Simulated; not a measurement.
Input file:

```yaml
crystal:
  periodic: [false, false, false]
  atoms:
    - {symbol: Ge, position_ang: [0.000000, 0.000000, 0.000000]}
    - {symbol: Al, position_ang: [0.000000, 0.000000, 4.594000]}
basis:
  gaussian: {orbitals: def2-mTZVP}
magnetization: {spin_polarized: false, initial_magnetization: 3}
correlation: {method: ccsd_t, frozen_orbitals: {Ge: 20}}
```

```sh
$ dft run in.yaml --threads 1 --pin off --events-out ev --progress --plain --max-ram 2393MiB
```

Question: How does this run end?

Answer: Refused. The input was made wrong on purpose (wrong frozen-orbital counts), so the run isn't a sound calculation of what was asked.
```
Error: "frozen_orbitals" has no count for Al
```

The CCSD(T)/def2-mTZVP run behind this (2 atoms in its input) lasted 0.06 s of wall time on one thread of Arm Neoverse V1. The host was shared, so the time is rough. The program was a development build.
